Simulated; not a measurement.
Pulling on the Si1–H2 bond in SiH4 (SMILES [SiH4]) (multiplicity 1 held, fragments rigid). Energies count from the point at 1.480 Å.
Geometry at that point (charge 0, multiplicity 1):
| atom | x (Å) | y (Å) | z (Å) |
|---|---|---|---|
| Si | 0.0000 | 0.0000 | 0.0000 |
| H | -0.1836 | -1.1463 | -0.9184 |
| H | -0.7386 | 1.1725 | -0.5205 |
| H | 1.4402 | 0.3279 | 0.0981 |
| H | -0.5179 | -0.3540 | 1.3408 |

Restricted levels (R-, RO-) in cc, def2 and unpolarised 6-31G sets keep to the state of the molecule at rest. Unrestricted levels (U-) break spin symmetry where that is lower. Active spaces are followed from a long bond inwards. Levels need not reach the same state.

Frozen-core correlation.

Codes used: unnamed code (Gaussian orbitals). Values without a source in brackets are computed.

```csv
level,energy at R = 4.737 Å (kcal/mol)
R-HF/cc-pV(D+d)Z,175.08
U-HF/cc-pV(D+d)Z,75.67
R-CCSD/cc-pV(D+d)Z,100.43
R-CCSDT/cc-pV(D+d)Z,92.63
R-CCSDT(Q)/cc-pV(D+d)Z,91.93
"SC-NEVPT2 on CASSCF(2,2)/cc-pV(D+d)Z",?
"FIC-NEVPT4(SD) on CASSCF(2,2)/cc-pV(D+d)Z",91.76
"FIC-MRCISD on CASSCF(2,2)/cc-pV(D+d)Z",91.79
"FIC-MRCISD+Q on CASSCF(2,2)/cc-pV(D+d)Z",92.27
```

With the bond this far stretched, R-CCSD ends too high (and R-HF far more so), which is a failure of these methods on a single closed-shell determinant and not the bond's true energy.

### Question
Complete the blanks.

### Answer

- SC-NEVPT2 on CASSCF(2,2)/cc-pV(D+d)Z, energy at R = 4.737 Å (kcal/mol): 89.29

Doubts at one or more of the structures used: a restricted determinant that unrestricted orbitals would lower (R-HF/cc-pV(D+d)Z, R-CCSD/cc-pV(D+d)Z, R-CCSDT/cc-pV(D+d)Z, R-CCSDT(Q)/cc-pV(D+d)Z); a spin-contaminated determinant (U-HF/cc-pV(D+d)Z); other coupled-cluster roots lie near (R-CCSD/cc-pV(D+d)Z, R-CCSDT/cc-pV(D+d)Z, R-CCSDT(Q)/cc-pV(D+d)Z); T1 above 0.05 (R-CCSD/cc-pV(D+d)Z, R-CCSDT/cc-pV(D+d)Z, R-CCSDT(Q)/cc-pV(D+d)Z).

The program is a first-principles code.
